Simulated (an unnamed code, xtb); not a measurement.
Bonds broken one at a time in the series SiF3-X. Isolated molecules, 0 K electronic values unless said otherwise. One relaxed conformer stands for each flexible species; it need not be the lowest. Strings in code marks are SMILES.

Quantity: homolytic bond dissociation enthalpy at 298 K (no spin–orbit term), in kcal/mol. Thermal and zero-point terms are GFN2-xTB rigid-rotor harmonic values (xtb).

A: C–Si bond of `C[Si](F)(F)F`, giving `F[Si](F)F` and `[CH3]`
B: F–Si bond of `F[Si](F)(F)[SeH]`, giving `F[Si](F)[SeH]` (F–Si–Se–H torsion 62°) and `[F]`
C: F–Si bond of `F[Si](F)(F)F`, giving `F[Si](F)F` and `[F]`
D: F–Si bond of `F[Si](F)(F)I`, giving `F[Si](F)I` and `[F]`
E: O–Si bond of `O[Si](F)(F)F`, giving `F[Si](F)F` and `[OH]`
F: Si–Br bond of `F[Si](F)(F)Br`, giving `F[Si](F)F` and `[Br]`

Task: Order them by homolytic bond dissociation enthalpy at 298 K (no spin–orbit term) (lowest first) at the level frozen-core MP2/def2-TZVPP // r2SCAN-D4/def2-TZVP (unnamed code).

Result: A (102.4 kcal/mol), F (104.5 kcal/mol), E (144.3 kcal/mol), D (163.4 kcal/mol), B (164.8 kcal/mol), C (168.8 kcal/mol)
